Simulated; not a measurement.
**doublet [PH4]2+ at 6 levels**

We compute a comparison of 6 runs (U-r2SCAN0/6-31G, U-wB97M-V/3-21G, UBHLYP/3-21G, UPBE0/3-21G, RPA@PBE/3-21G, UCCSD(T)/6-31G) of doublet [PH4]2+. 

The results are computed with an electronic-structure code.

### 1 Starting point

The species is [PH4]2+ (5 atoms), meant as a doublet with charge +2. SMILES of the parent species: `[PH4+]`. The shape is that of a GFN2-xTB optimisation. That shape belongs to the parent species and isn't relaxed for this state.

Bond lengths: P1–H2 1.375 Å, P1–H3 1.375 Å, P1–H4 1.375 Å, P1–H5 1.375 Å. Angles: H2–P1–H3 109.5°, H2–P1–H4 109.5°, H2–P1–H5 109.5°, H3–P1–H4 109.5°, H3–P1–H5 109.5°, H4–P1–H5 109.5°.

### 2 A single-point energy at U-r2SCAN0/6-31G (run 1)

File in.yaml:

```yaml
crystal:
  periodic: [false, false, false]
  atoms:
    - {symbol: P, position_ang: [-0.000020, -0.000000, 0.000050]}
    - {symbol: H, position_ang: [1.357460, -0.061330, 0.210450]}
    - {symbol: H, position_ang: [-0.617320, -1.016050, 0.691010]}
    - {symbol: H, position_ang: [-0.261860, -0.133750, -1.343340]}
    - {symbol: H, position_ang: [-0.478250, 1.211140, 0.441830]}
basis:
  gaussian: {orbitals: 6-31G}
accuracy: high
total_charge: 2
magnetization: {spin_polarized: true, initial_magnetization: 1}
hamiltonian: {xc: {name: r2SCAN0}}
```

Run with:

```sh
$ dft run in.yaml --threads 1 --pin off --max-ram 2610MiB --events-out events.jsonl --progress --plain --runs-dir runs
```

Standard output:

```text
Warning: RAYON_NUM_THREADS=1 ignored (pool sized by the plan → 1); use --threads N
Functional definition: r2SCAN0
  name "r2SCAN0"
  parameter a = 0.25
  parameter k0 = 0.174
  parameter k1 = 0.065
  parameter a1 = 4.9479
  exchange = (1 - a)*r2scan_x(k0 = k0, k1 = k1, a1 = a1) + a*exact_x
  correlation = r2scan_c
478 factors; integrals over basis functions are off by at most 3.8e-9 eV
mean field evaluation 1: about -9319.0886 eV, gradient 1.1e1 eV
mean field evaluation 2: about -9319.9245 eV, gradient 5.4e0 eV
mean field evaluation 4: about -9320.1097 eV, gradient 5.2e-1 eV
mean field evaluation 8: about -9320.2328 eV, gradient 1.2e-1 eV
mean field evaluation 16: about -9320.2432 eV, gradient 6.7e-1 eV
mean field evaluation 32: about -9320.2537 eV, gradient 1.1e-8 eV
mean field evaluation 64: about -9320.2372 eV, gradient 7.8e-3 eV
mean field evaluation 96: about -9320.2229 eV, gradient 1.1e-1 eV
mean field -9320.25366981 eV, -342.5130048708 hartree, gradient 8.2e-8 eV, S^2 0.755593; 4 other end points of the search recorded, 0 dependent functions left out
reference -9320.25367071 eV, -342.5130049039 hartree; 9, 8 occupied and 12, 13 virtual orbitals, 478 factors
Total energy: -9320.25367071 eV, -342.5130049039 hartree
```

Wall time 28 s (1 thread of AMD EPYC 7R43 (Zen 3), shared host); peak memory 0.2 GiB.

### 3 A single-point energy at U-wB97M-V/3-21G (run 2)

File run.yaml:

```yaml
crystal:
  periodic: [false, false, false]
  atoms:
    - {symbol: P, position_ang: [-0.000020, -0.000000, 0.000050]}
    - {symbol: H, position_ang: [1.357460, -0.061330, 0.210450]}
    - {symbol: H, position_ang: [-0.617320, -1.016050, 0.691010]}
    - {symbol: H, position_ang: [-0.261860, -0.133750, -1.343340]}
    - {symbol: H, position_ang: [-0.478250, 1.211140, 0.441830]}
basis:
  gaussian:
    orbitals: 3-21G.json
total_charge: 2
magnetization:
  spin_polarized: true
  initial_magnetization: 1
hamiltonian:
  xc: {name: wB97M-V}
accuracy: high
```

The basis set 3-21G is read from a file made from the Basis Set Exchange's data (not shown).

Run with:

```sh
$ dft run run.yaml --threads 1 --pin off --max-ram 2610MiB --events-out events.jsonl --progress --plain --runs-dir runs
```

Standard output:

```text
Warning: RAYON_NUM_THREADS=1 ignored (pool sized by the plan → 1); use --threads N
Functional definition: wB97M-V
  name "wB97M-V"
  parameter omega = 0.3/bohr
  parameter cx = 0.15
  parameter cx01 = 1.007
  parameter cx10 = 0.259
  parameter css00 = 0.443
  parameter css04 = -1.437
  parameter css10 = -4.535
  parameter css20 = -3.390
  parameter css43 = 4.278
  parameter cos00 = 1.000
  parameter cos10 = 1.358
  parameter cos20 = 2.924
  parameter cos21 = -8.812
  parameter cos60 = -1.390
  parameter cos61 = 9.142
  parameter b = 6.0
  parameter c = 0.01
  gx(w, u) = 1 - cx + cx01*u + cx10*w
  gss(w, u) = css00 + css04*u^4 + css10*w + css20*w^2 + css43*w^4*u^3
  gos(w, u) = cos00 + cos10*w + (cos20 + cos21*u)*w^2 + (cos60 + cos61*u)*w^6
  exchange = spin_sum(e_x_unif_sr(omega)*gx(b97_w, b97_u_x)) + cx*exact_x_sr(omega) + exact_x_lr(omega)
  correlation = spin_sum(e_c_pw_mod_same_spin*gss(b97_w, b97_u_same))
      + integral(e_c_pw_mod_opposite_spin*gos(b97_w_opposite, b97_u_opposite)) + vv10(b, c)
423 factors; integrals over basis functions are off by at most 4.4e-9 eV
160 factors; integrals over basis functions are off by at most 9.3e-10 eV
mean field evaluation 1: about -9272.9846 eV, gradient 9.9e0 eV
mean field evaluation 2: about -9273.5187 eV, gradient 3.4e0 eV
mean field evaluation 4: about -9273.5780 eV, gradient 1.9e-1 eV
mean field evaluation 8: about -9273.5560 eV, gradient 1.1e-1 eV
mean field evaluation 16: about -9273.5603 eV, gradient 7.6e-4 eV
mean field evaluation 32: about -9273.5603 eV, gradient 3.0e-8 eV
mean field -9273.56032323 eV, -340.7970560337 hartree, gradient 3.0e-8 eV, S^2 0.752852; 2 other end points of the search recorded, 0 dependent functions left out
reference -9273.56032564 eV, -340.7970561223 hartree; 9, 8 occupied and 12, 13 virtual orbitals, 423 factors
Total energy: -9273.56032564 eV, -340.7970561223 hartree
```

It took 15 s on 1 thread of AMD EPYC 7R43 (Zen 3), shared host; peak memory 0.41 GiB.

Runs 3 to 5 aren't shown in full; the table further down has their settings and results.

### 4 The energy at UCCSD(T)/6-31G (run 6)

run.yaml, as its differences from that of step 3:

```diff
@@ -10,3 +10,3 @@
   gaussian:
-    orbitals: 3-21G.json
+    orbitals: 6-31G
 total_charge: 2
@@ -15,4 +15,7 @@
   initial_magnetization: 1
-hamiltonian:
-  xc: {name: wB97M-V}
+correlation:
+  method: ccsd_t
+  frozen_orbitals: {H: 0, P: 5}
 accuracy: high
+scf:
+  omitted_lower_state_checks: [cluster_reference, increment]
```

Run with:

```sh
$ dft run run.yaml --threads 1 --pin off --max-ram 2610MiB --events-out events.jsonl --progress --plain --runs-dir runs
```

Standard output:

```text
Warning: RAYON_NUM_THREADS=1 ignored (pool sized by the plan → 1); use --threads N
[... 15 lines left out ...]
5 core orbitals not correlated: weight in the atoms' cores, before any rotation towards them, 1.000 or more for the frozen orbitals, at most 0.000 for the correlated occupied ones
[... 36 lines left out ...]
Total energy: -9305.40050407 eV, -341.9671610974 hartree
Checks for a lower state left out: cluster_reference, increment
```

Wall time 0.65 s (1 thread of AMD EPYC 7R43 (Zen 3), shared host).

### 5 All runs side by side

| run | level | frozen core orbitals | energy (Eh) | ⟨S²⟩ | wall time |
| --- | --- | --- | --- | --- | --- |
| 1 | U-r2SCAN0/6-31G | – | -342.513005 | 0.756 | 28 s |
| 2 | U-wB97M-V/3-21G | – | -340.797056 | 0.753 | 15 s |
| 3 | UBHLYP/3-21G | – | -340.827465 | 0.763 | 3.3 s |
| 4 | UPBE0/3-21G | – | -340.700139 | 0.754 | 2 s |
| 5 | RPA@PBE/3-21G | 5 | -340.343987 | 0.751 | 3.9 s |
| 6 | UCCSD(T)/6-31G | 5 | -341.967161 | 0.757 | 0.65 s |

### 6 Summary of results

| quantity | value |
| --- | --- |
| run 6: total energy | -341.96716 Eh |
| run 6: correlation energy (5 core orbitals frozen) | -72.6 mEh |
| run 6: (T) correction | -0.81 mEh |
| run 6: ⟨S²⟩ of the reference determinant | 0.757 |
| run 6: T1 diagnostic | 0.012 |

Totals of different functionals can't be ranked against each other. All runs together took 53 s, the longest 28 s.
